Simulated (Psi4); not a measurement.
# [CHO2]− (SMILES O=C[O-]) at B3LYP/cc-pwCVQZ (density fitting, sweep point 8)

What is the vertical ionisation energy of [CHO2]− at B3LYP/cc-pwCVQZ (density fitting, sweep point 8)? 

Program for the calculation: Psi4 1.11.

## (1) Starting point

The species is [CHO2]− (4 atoms), meant as a singlet with charge -1. As SMILES, `O=C[O-]`. The coordinates come from a PBE0-D4/def2-TZVPD relaxation.

Bond lengths: O1–C2 1.246 Å, C2–O3 1.246 Å, C2–H4 1.139 Å. Angles: O1–C2–O3 130.4°, O1–C2–H4 114.8°, O3–C2–H4 114.8°.

## (2) A single-point energy at B3LYP/cc-pwCVQZ (density fitting, sweep point 8)

Contents of job.in:

```
memory 1600 MB

molecule molecule1 {
  -1 1
  O     -1.183780     0.021190     0.418310
  C     -0.008510    -0.020630     0.007780
  O      0.790720    -0.973690    -0.058790
  H      0.401570     0.973130    -0.367300
  units angstrom
  symmetry c1
}

set globals {
  reference rks
  puream true
  scf_type df
  dft_radial_points 99
  dft_spherical_points 590
}

E, wfn = energy('b3lyp/cc-pwCVQZ', return_wfn=True)
```

Started as:

```console
$ psi4 -i job.in -o job.out -n 1
```

job.out, cut to the lines that bear on the results:

```text
[...]
  Running in c1 symmetry.
[...]
  Nuclear repulsion =   62.760027848885883
[...]
  Multiplicity = 1
[...]
  Nalpha       = 12
  Nbeta        = 12
[...]
    Number of basis functions: 282
[...]
   @DF-RKS iter   1:  -188.98210882899446   -3.19218e-01   3.20970e-03 ADIIS/DIIS
[...]
   @DF-RKS iter   8:  -189.29704206134684   -5.39035e-09   3.74576e-07 DIIS
[...]
    Orbital Energies [Eh]
    ---------------------
    Doubly Occupied:
       1A    -18.852695     2A    -18.852650     3A    -10.040200
       4A     -0.809332     5A     -0.727399     6A     -0.328181
       7A     -0.226595     8A     -0.193452     9A     -0.179334
      10A     -0.044088    11A     -0.031952    12A     -0.026062
[...]
  @DF-RKS Final Energy:  -189.29704206134684
   => Energetics <=
    Nuclear Repulsion Energy =             62.7600278488858834
    One-Electron Energy =                -389.9965066481508416
    Two-Electron Energy =                 156.7221827989542646
    DFT Exchange-Correlation Energy =     -18.7827460610361605
    Empirical Dispersion Energy =           0.0000000000000000
    VV10 Nonlocal Energy =                  0.0000000000000000
    Total Energy =                       -189.2970420613468434
[...]
 Multipole Moments:
 ------------------------------------------------------------------------------------
     Multipole            Electronic (a.u.)      Nuclear  (a.u.)        Total (a.u.)
 ------------------------------------------------------------------------------------
 L = 1.  Multiply by 2.5417464519 to convert [e a0] to [Debye]
 Dipole X            :         -0.3505600            0.5005258            0.1499658
 Dipole Y            :         -0.8499695            1.2129304            0.3629608
 Dipole Z            :          0.3207422           -0.4578112           -0.1370691
 Magnitude           :                                                    0.4159546
[...]
```

Run time: 15 s. Hardware: 1 thread of Intel Xeon 6975P-C (Granite Rapids), shared host; peak memory 1 GiB.

## (3) Doublet neutral CHO2

Contents of calc.in:

```
memory 1.6 GB

molecule mol {
  0 2
  O     -1.183780     0.021190     0.418310
  C     -0.008510    -0.020630     0.007780
  O      0.790720    -0.973690    -0.058790
  H      0.401570     0.973130    -0.367300
  symmetry c1
}

set {
  basis                cc-pwCVQZ
  reference            uks
  puream               true
  scf_type             df
  dft_radial_points    99
  dft_spherical_points 590
  maxiter              100
}

E, wfn = energy("b3lyp", return_wfn=True)
print_variables()
```

Started as:

```console
$ psi4 calc.in calc.out -n 1
```

calc.out, cut to the lines that bear on the results:

```text
[...]
  Running in c1 symmetry.
[...]
  Nuclear repulsion =   62.760027848885883
[...]
  Multiplicity = 2
[...]
  Nalpha       = 12
  Nbeta        = 11
[...]
    Number of basis functions: 282
[...]
   @DF-UKS iter   1:  -189.03372905011310   -3.70838e-01   2.15446e-03 ADIIS/DIIS
[...]
   @DF-UKS iter   9:  -189.16580540590442   -1.33367e-07   3.93312e-07 DIIS
[...]
   @S^2 Observed:                7.570503050E-01
[...]
    Orbital Energies [Eh]
    ---------------------
    Alpha Occupied:
       1A    -19.199853     2A    -19.199839     3A    -10.349061
       4A     -1.140743     5A     -1.063500     6A     -0.653432
       7A     -0.541511     8A     -0.515724     9A     -0.486160
      10A     -0.368274    11A     -0.367990    12A     -0.359392
    Alpha Virtual:
      13A     -0.033862    14A      0.025263    15A      0.099250
      16A      0.129076    17A      0.179804    18A      0.238585
      19A      0.288650    20A      0.321909    21A      0.344930
      22A      0.367640    23A      0.395575    24A      0.405375
      25A      0.424414    26A      0.488511    27A      0.491786
[...]
  @DF-UKS Final Energy:  -189.16580540590442
   => Energetics <=
    Nuclear Repulsion Energy =             62.7600278488858834
    One-Electron Energy =                -382.6645415591071924
    Two-Electron Energy =                 149.2377651571400463
    DFT Exchange-Correlation Energy =     -18.4990568528231769
    Empirical Dispersion Energy =           0.0000000000000000
    VV10 Nonlocal Energy =                  0.0000000000000000
    Total Energy =                       -189.1658054059044218
[...]
 Multipole Moments:
 ------------------------------------------------------------------------------------
     Multipole            Electronic (a.u.)      Nuclear  (a.u.)        Total (a.u.)
 ------------------------------------------------------------------------------------
 L = 1.  Multiply by 2.5417464519 to convert [e a0] to [Debye]
 Dipole X            :         -0.2148238            0.5005258            0.2857021
 Dipole Y            :         -0.5204350            1.2129304            0.6924954
 Dipole Z            :          0.1964506           -0.4578112           -0.2613606
 Magnitude           :                                                    0.7934009
[...]
```

Run time: 25 s. Hardware: 1 thread of Intel Xeon 6975P-C (Granite Rapids), shared host; peak memory 1.1 GiB.

## (4) Outcome

At B3LYP/cc-pwCVQZ (density fitting, sweep point 8):

| quantity | value |
| --- | --- |
| singlet [CHO2]−: total energy | -189.29704 Eh |
| singlet [CHO2]−: HOMO energy | -0.71 eV |
| singlet [CHO2]−: LUMO energy | 6.39 eV |
| singlet [CHO2]−: HOMO–LUMO gap (to an unbound level, set by the basis) | 7.10 eV |
| doublet neutral CHO2: total energy | -189.16581 Eh |
| doublet neutral CHO2: dipole moment | 2.02 D |
| doublet neutral CHO2: HOMO energy (highest over α and β) | -8.40 eV |
| doublet neutral CHO2: LUMO energy (lowest over α and β) | -6.50 eV |
| doublet neutral CHO2: ⟨S²⟩ | 0.757 |
| vertical detachment energy (to the doublet neutral) | 3.571 eV |

What this shows: Removing an electron at fixed nuclei costs 3.57 eV (345 kJ/mol). The negative HOMO energy of the first species, 0.71 eV, lies 2.86 eV below that difference.
